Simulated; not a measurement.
Antifluorite Na₂Se, treated with RPBE (PAW).

Numerical settings: plane-wave cutoff 520 eV, 8×8×8 k mesh, Fermi–Dirac smearing 0.01 eV, scalar-relativistic PAW data made under PBE.

Cell (relaxed at this level):

Na2Se is taken in the cubic space group Fm-3m (No. 225), the anti-fluorite structure, Pearson symbol cF12. Conventional cell: a = b = c = 6.965 Å, α = β = γ = 90.00°. Na on 8c has 4 Se at 3.016 Å (tetrahedral). Se on 4a has 8 Na at 3.016 Å (cubic). (Neighbours: up to the widest gap in distance over summed covalent radii, below 1.35, at either atom; cation-cation and far metal-metal contacts left out.)
(The calculation used a cell of 3 atoms; values per cell refer to that cell.)

**Question.** Predict the bulk modulus, band gap and pressure derivative B′ of the bulk modulus.

**Answer.** 
bulk modulus: 21.5 GPa
band gap: 2.09 eV (direct)
pressure derivative B′ of the bulk modulus: 4.2

Note: the volume lies 7 % above that of the published cell.

Spin–orbit coupling is not included.

Computing time: about 29 core-seconds (a rough figure).

The program is a code for electronic structure.
